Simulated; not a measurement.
Fluorite SrCl₂: elastic constant C11 by level of theory

No measured value is used here.

```csv
level (code),value (GPa),cell (Å³/atom)
LDA,81.8,26.21
PBE,66.7,29.09
PBEsol,73.1,27.47
r²SCAN,73.8,28.52
B3LYP (VWN-RPA form),67.4,29.73
LC-ωPBE,72.5,28.42
PBE0,70.8,28.61
r²SCAN0,75.3,28.33
r²SCANh,74.4,28.45
Hartree–Fock,66.0,31.36
```

Each level is taken at its own relaxed cell. Cutoffs differ between the levels. The program's density-functional and Hartree–Fock values are scalar-relativistic unless marked +SOC, with PAW data made under PBE.

The program is a code for electronic structure.
